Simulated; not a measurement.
Input (HSE06/def2-TZVPD):

Input:
```yaml
crystal:
  periodic: [false, false, false]
  atoms:
    - {symbol: C, position_ang: [-0.00606224, -0.08532816, -1.27779952]}
    - {symbol: C, position_ang: [-0.01196846, 0.00039183, -0.00961282]}
    - {symbol: H, position_ang: [0.06598111, 0.81576917, -1.88655018]}
    - {symbol: H, position_ang: [-0.09649583, -1.05817381, -1.76064226]}
    - {symbol: O, position_ang: [0.10755480, 0.07163896, 1.20502751]}
    - {symbol: H, position_ang: [-0.72173954, 0.17891092, 1.73144643]}
basis:
  gaussian:
    orbitals: def2-TZVPD
hamiltonian:
  xc: {name: HSE06}
total_charge: 1
output: {forces: true}
```

End of the output:

```
mean field evaluation 2: about -4142.5977 eV, gradient 8.7e1 eV
mean field evaluation 4: about -4156.1873 eV, gradient 4.0e0 eV
mean field evaluation 8: about -4156.2293 eV, gradient 4.0e-1 eV
mean field evaluation 16: about -4156.2295 eV, gradient 5.0e-5 eV
mean field -4156.22946075 eV, -152.7386154890 hartree, gradient 5.0e-5 eV, S^2 0.000000; 0 other end points of the search recorded, 0 dependent functions left out
the calculation of the forces begins
reference -4156.22949464 eV, -152.7386167345 hartree; 11, 11 occupied and 130, 130 virtual orbitals, 685 factors
Total energy: -4156.22949464 eV, -152.7386167345 hartree
Atom 0 at    -0.006062    -0.085328    -1.277800 Å, force    -0.004867     0.007419     0.104147 eV/Å
Atom 1 at    -0.011968     0.000392    -0.009613 Å, force     0.009890     0.012519     0.199092 eV/Å
Atom 2 at     0.065981     0.815769    -1.886550 Å, force     0.003557     0.054539    -0.008376 eV/Å
Atom 3 at    -0.096496    -1.058174    -1.760642 Å, force    -0.005937    -0.054964    -0.001018 eV/Å
Atom 4 at     0.107555     0.071639     1.205028 Å, force    -0.079054    -0.006247    -0.194989 eV/Å
Atom 5 at    -0.721740     0.178911     1.731446 Å, force     0.076411    -0.013267    -0.098855 eV/Å
Dipole moment:    -0.328517     0.027135    -0.020062 e Å
```
